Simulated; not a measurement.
System: C5H10N (charge 0, doublet). It need not be the lowest isomer of its formula. 
Coordinates optimised at B3LYP-D3(BJ)/def2-TZVP:
```xyz
16

C     -1.6428     0.2783     0.0219
C     -1.2580    -1.1480    -0.2067
C      0.2650    -1.0783    -0.4209
C      0.7066     0.1405     0.3981
C     -0.4413     1.1448     0.1908
N      1.9945     0.6688    -0.0448
H     -2.6621     0.6359     0.0516
H     -1.5007    -1.7723     0.6664
H     -1.7811    -1.6064    -1.0521
H      0.4914    -0.8813    -1.4718
H      0.7836    -1.9937    -0.1304
H      0.7110    -0.1482     1.4610
H     -0.5317     1.8631     1.0126
H     -0.2285     1.7341    -0.7148
H      2.2534     1.4828     0.5017
H      2.7273    -0.0190     0.0903
```
Charge 0, spin multiplicity 2.


Quantity: enthalpy of formation at 298 K (from the atomisation energy, B3LYP-D3(BJ)/def2-TZVP harmonic zero-point and thermal terms from the program, and the atoms' enthalpies of formation in the G2/97 table; no spin-orbit terms, and no core term in the frozen-core levels), in kcal/mol. Cores are frozen in the correlated levels unless marked. UHF or UKS for open shells. Spin-orbit coupling is left out. Non-relativistic unless marked X2C. The coupled-cluster limit lacks core correlation, which all-electron functionals hold. Basis-set limits of correlation are two-point, X^-3; Hartree-Fock from the larger set. The bracket is a focal-point correction in the basis named.

```
level                          program  enthalpy of formation at 298 K (kcal/mol)
----------------------  --------------  -----------------------------------------
BLYP-D3(BJ)/def2-TZVPD  unnamed + dftd3                                       36.4
BLYP/def2-TZVPD                unnamed                                       53.7
PBE0/6-31G*                    unnamed                                       20.5
PBE0-D4/def2-TZVP      unnamed + dftd4                                       14.9
```

Q: What does RI-MP2/CBS(cc-pVTZ,cc-pVQZ)+[CCSD(T)-MP2]/cc-pVTZ give?

A: 33.7 kcal/mol
